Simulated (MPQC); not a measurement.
**One shape, several levels: CHO+ (SMILES C#[O+])**

Aim: a comparison of 6 runs (HF/STO-3G, HF/3-21G, HF/def2-SVP, B3LYP/6-31G*, PBE0/def2-SVP, PBE/cc-pVTZ) of CHO+. 

Program for the calculation: MPQC 2.3.1.

**1. Starting point**

CHO+: 3 atoms, total charge +1, spin state singlet. As SMILES, `C#[O+]`. Geometry: relaxed at GFN2-xTB.

Bond lengths: C1–O2 1.091 Å, C1–H3 1.098 Å. Angles: O2–C1–H3 179.9°.

**2. Energy and gradient at HF/STO-3G (run 1)**

Contents of input.in:

```
% CHO
molecule<Molecule>: (
    symmetry = c1
    unit = bohr
    { atoms geometry } = {
        C  [ 0.00124722     0.00449755     0.00151178 ]
        O  [ 0.31029303     2.00447029     0.39134338 ]
        H  [ -0.31154025    -2.00896784    -0.39285516 ]
    }
)
basis<GaussianBasisSet>: (
    name = "STO-3G"
    molecule = $:molecule
    basisdir = "."
    puream = yes
)
mpqc: (
    checkpoint = no
    savestate = no
    restart = no
    do_energy = yes
    do_gradient = yes
    optimize = no
    mole<CLHF>: (
        molecule = $:molecule
        basis = $:basis
        total_charge = 1
        memory = 1000000000
        print_evals = yes
        print_npa = yes
        maxiter = 120
        value_accuracy = 1e-08
        guess_wavefunction<CLHF>: (
            molecule = $:molecule
            total_charge = 1
            memory = 1000000000
            value_accuracy = 1e-3
            basis<GaussianBasisSet>: (
                name = "MINI (Huzinaga)"
                molecule = $:molecule
            )
        )
    )
)
```

The basis set STO-3G is read from a file made from the Basis Set Exchange's data (not shown).

Run with:

```sh
$ mpqc input.in > input.out
```

The log of the run:

```text
MPQC: Massively Parallel Quantum Chemistry
                                   Version 2.3.1

  Using IntegralV3 by default for molecular integrals evaluation

      CLSCF::init: total charge = 1

      docc = [ 7 ]
      nbasis = 11

  CLSCF::init: total charge = 1

  docc = [ 7 ]
  nbasis = 11

  Molecular formula CHO

  MPQC options:
    matrixkit     = <ReplSCMatrixKit>
    restart       = no
    checkpoint    = no
    savestate     = no
    do_energy     = yes
    do_gradient   = yes
    optimize      = no
    write_pdb     = no
    print_mole    = yes
    print_timings = yes

  SCF::compute: energy accuracy = 1.0000000e-08

  nuclear repulsion energy =   28.1156752176

[... 17 lines left out ...]
      iter     1 energy = -111.8570431880 delta = 5.29543e-01
[... 2 lines left out ...]
      iter     4 energy = -111.9897904111 delta = 5.74723e-03
[... 17 lines left out ...]
  iter     1 energy = -111.4902540025 delta = 5.71043e-01
[... 2 lines left out ...]
  iter     4 energy = -111.4971199756 delta = 3.95850e-03
[... 2 lines left out ...]
  iter     7 energy = -111.4971233466 delta = 1.52126e-05
[... 2 lines left out ...]
  iter    10 energy = -111.4971233474 delta = 1.26455e-08
[... 21 lines left out ...]
  Gradient of the MolecularEnergy:
[... 77 lines left out ...]
  input:                      0.00 0.00
```

Wall time 0.16 s (1 thread of Intel Xeon 6975P-C (Granite Rapids), shared host).

**3. Energy and forces at HF/3-21G (run 2)**

Contents of input.in:

```
molecule<Molecule>: (
  symmetry = c1
  unit = bohr
  { atoms geometry } = {
    C  [ 0.00124722   0.00449755   0.00151178 ]
    O  [ 0.31029303   2.00447029   0.39134338 ]
    H  [ -0.31154025  -2.00896784  -0.39285516 ]
  }
)
basis<GaussianBasisSet>: (
  name = "3-21G"
  molecule = $:molecule
  basisdir = "."
  puream = yes
)
mpqc: (
  checkpoint = no
  savestate = no
  restart = no
  do_energy = yes
  do_gradient = yes
  optimize = no
  mole<CLHF>: (
    molecule = $:molecule
    basis = $:basis
    total_charge = 1
    memory = 1000000000
    print_evals = yes
    print_npa = yes
    maxiter = 120
    value_accuracy = 1e-08
    guess_wavefunction<CLHF>: (
      molecule = $:molecule
      total_charge = 1
      memory = 1000000000
      value_accuracy = 1e-3
      basis<GaussianBasisSet>: (
        name = "STO-3G"
        molecule = $:molecule
      )
    )
  )
)
```

The basis set 3-21G is read from a file made from the Basis Set Exchange's data (not shown).

Run with:

```sh
$ mpqc input.in > input.out
```

The log of the run:

```text
MPQC: Massively Parallel Quantum Chemistry
                                   Version 2.3.1

  Using IntegralV3 by default for molecular integrals evaluation

      CLSCF::init: total charge = 1

      docc = [ 7 ]
      nbasis = 11

  CLSCF::init: total charge = 1

  docc = [ 7 ]
  nbasis = 20

  Molecular formula CHO

  MPQC options:
    matrixkit     = <ReplSCMatrixKit>
    restart       = no
    checkpoint    = no
    savestate     = no
    do_energy     = yes
    do_gradient   = yes
    optimize      = no
    write_pdb     = no
    print_mole    = yes
    print_timings = yes

  SCF::compute: energy accuracy = 1.0000000e-08

  nuclear repulsion energy =   28.1156752176

[... 6 lines left out ...]
      nuclear repulsion energy =   28.1156752176
[... 12 lines left out ...]
      iter     3 energy = -111.4912147566 delta = 4.13595e-02
[... 2 lines left out ...]
      iter     6 energy = -111.4971232130 delta = 1.13766e-03
[... 17 lines left out ...]
  iter     2 energy = -112.3166565083 delta = 2.78290e-02
[... 2 lines left out ...]
  iter     5 energy = -112.3205701798 delta = 2.01511e-04
[... 2 lines left out ...]
  iter     8 energy = -112.3205707641 delta = 2.31884e-06
[... 2 lines left out ...]
  iter    11 energy = -112.3205707641 delta = 4.36878e-08
[... 21 lines left out ...]
  Gradient of the MolecularEnergy:
[... 77 lines left out ...]
  input:                      0.01 0.01
```

It took 0.16 s on 1 thread of Intel Xeon 6975P-C (Granite Rapids), shared host.

Runs 3 to 5 aren't shown in full; the table further down has their settings and results.

**4. Energy and forces at PBE/cc-pVTZ (run 6)**

Contents of run.in:

```
molecule<Molecule>: (
    symmetry = c1
    unit = bohr
    { atoms geometry } = {
        C  [ 0.00124722   0.00449755   0.00151178 ]
        O  [ 0.31029303   2.00447029   0.39134338 ]
        H  [ -0.31154025  -2.00896784  -0.39285516 ]
    }
)
basis<GaussianBasisSet>: (
    name = "cc-pVTZ"
    molecule = $:molecule
    basisdir = "."
    puream = yes
)
mpqc: (
    checkpoint = no
    savestate = no
    restart = no
    do_energy = yes
    do_gradient = yes
    optimize = no
    mole<CLKS>: (
        molecule = $:molecule
        basis = $:basis
        total_charge = 1
        memory = 1000000000
        print_evals = yes
        print_npa = yes
        maxiter = 120
        value_accuracy = 1e-08
        functional<StdDenFunctional>: ( name = "PBE" )
        integrator<RadialAngularIntegrator>: ( grid = xfine )
        guess_wavefunction<CLHF>: (
            molecule = $:molecule
            total_charge = 1
            memory = 1000000000
            value_accuracy = 1e-3
            basis<GaussianBasisSet>: (
                name = "STO-2G"
                molecule = $:molecule
            )
        )
    )
)
```

The basis set cc-pVTZ is read from a file made from the Basis Set Exchange's data (not shown).

Run with:

```sh
$ mpqc run.in > run.out
```

The log of the run:

```text
MPQC: Massively Parallel Quantum Chemistry
                                   Version 2.3.1

  Using IntegralV3 by default for molecular integrals evaluation

      CLSCF::init: total charge = 1

      docc = [ 7 ]
      nbasis = 11

  CLSCF::init: total charge = 1

  docc = [ 7 ]
  nbasis = 74

  Molecular formula CHO

  MPQC options:
    matrixkit     = <ReplSCMatrixKit>
    restart       = no
    checkpoint    = no
    savestate     = no
    do_energy     = yes
    do_gradient   = yes
    optimize      = no
    write_pdb     = no
    print_mole    = yes
    print_timings = yes

  SCF::compute: energy accuracy = 1.0000000e-08

  nuclear repulsion energy =   28.1156752176

[... 19 lines left out ...]
      iter     3 energy = -108.2090363068 delta = 4.58753e-02
[... 20 lines left out ...]
  iter     1 energy = -113.0162622082 delta = 7.78477e-02
[... 5 lines left out ...]
  iter     4 energy = -113.2609045368 delta = 4.04327e-02
[... 5 lines left out ...]
  iter     7 energy = -113.4649524714 delta = 7.66824e-04
[... 4 lines left out ...]
  Integrated electron density error = 0.000000191134
  iter    10 energy = -113.4652265722 delta = 8.60909e-06
  Integrated electron density error = 0.000000191134
[... 1 line left out ...]
  Integrated electron density error = 0.000000191126
[... 1 line left out ...]
  Integrated electron density error = 0.000000191126
  iter    13 energy = -113.4652265743 delta = 4.94039e-08
  Integrated electron density error = 0.000000191125
[... 16 lines left out ...]
  Integrated electron density error = 0.000000191683
[... 6 lines left out ...]
  Gradient of the MolecularEnergy:
[... 90 lines left out ...]
  input:                       0.01  0.01
```

It took 19 s on 1 thread of Intel Xeon 6975P-C (Granite Rapids), shared host; peak memory 0.5 GiB.

**5. The series**

```tsv
run	level	starting guess	integration grid	energy (Eh)	HOMO energy (eV)	LUMO energy (eV)	HOMO–LUMO gap (eV)	wall time
1	HF/STO-3G	MINI (Huzinaga)	–	-111.497123	-27.18	-3.64	23.53	0.16 s
2	HF/3-21G	STO-3G	–	-112.320571	-27.25	-5.19	22.06	0.16 s
3	HF/def2-SVP	STO-3G	–	-112.876696	-27.10	-5.15	21.94	0.32 s
4	B3LYP/6-31G* (spherical functions)	STO-3G	xfine	-113.541800	-22.69	-10.20	12.49	2.4 s
5	PBE0/def2-SVP	STO-3G	xfine	-113.331750	-23.16	-10.00	13.16	3.3 s
6	PBE/cc-pVTZ	STO-2G	xfine	-113.465227	-21.35	-11.31	10.04	19 s
```

**6. What came out**

| quantity | value |
| --- | --- |
| run 6: total energy | -113.46523 Eh |
| run 6: HOMO energy | -21.35 eV |
| run 6: LUMO energy | -11.31 eV |
| run 6: HOMO–LUMO gap | 10.04 eV |
| run 6: largest force on an atom | 3.422 eV/Å |

What this shows: The HOMO–LUMO gap runs from 10.04 eV (PBE/cc-pVTZ) to 23.53 eV (HF/STO-3G). Totals of different functionals can't be ranked against each other. All runs together took 25 s, the longest 19 s.
